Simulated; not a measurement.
The input, for the program:

```yaml
crystal:
  periodic: [false, false, false]
  atoms:
    - {symbol: Hf, position_ang: [0.000000, 0.000000, 0.000000]}
    - {symbol: F, position_ang: [0.000000, 0.000000, 1.860593]}
basis:
  gaussian: {orbitals: def2-SVP}
total_charge: 1
magnetization: {spin_polarized: true, initial_magnetization: 3}
hamiltonian: {xc: hf}
output: {orbitals: {seedname: orbitals}}
```

```sh
$ dft run in.yaml --threads 1 --pin off --events-out ev --progress --plain --max-ram 2393MiB
```

Question: One thing in this input was set wrong on purpose, beside settings that are merely unusual. What is the gravest fault, and what does the program do?

Answer: Multiplicity of wrong parity. How the run ends: refused.
```
Error: a molecule whose nuclei and cores have a total charge of 21 cannot have a net charge of 1 together with 3 unpaired electrons
```

The run behind this (2 atoms in its input) lasted 0.03 s of wall time on one thread of Arm Neoverse V1. The host was shared with other jobs. The program was a development build.
